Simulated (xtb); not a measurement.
xtb was given this input:
```
$ xtb mol.xyz --gfn 1 --chrg 3 --uhf 0 --json

# file mol.xyz
9

C     -0.05075687     0.03312616    -0.00106988
O      0.11377432     1.30478316    -0.05777828
O     -1.23877575    -0.41055690     0.02708311
H     -1.95695509     0.25637179     0.00329567
C      1.04903561    -0.93384435     0.03298616
H      2.03083415    -0.46821058     0.00540150
H      0.96274621    -1.55815232     0.92681972
H      0.94995395    -1.63357894    -0.80169884
H      1.02375979     1.65406907    -0.07975445
```

Question: What does this run give for the total energy, HOMO-LUMO gap, partial charges in atom order?

Answer: 
- total energy: -13.7708 Eh
- HOMO-LUMO gap: 0.04 eV
- partial charges in atom order: C1 0.70, O2 -0.15, O3 -0.18, H4 0.63, C5 0.19, H6 0.35, H7 0.44, H8 0.44, H9 0.58

The geometry is not relaxed for the charge of +3 (gradient norm 0.20 Eh/bohr). Thermal smearing spreads the electrons over three nearly degenerate levels (occupations 1.76, 1.50 and 0.74), so this is not a clean closed-shell singlet, and the tiny gap and the charges belong to that smeared state.
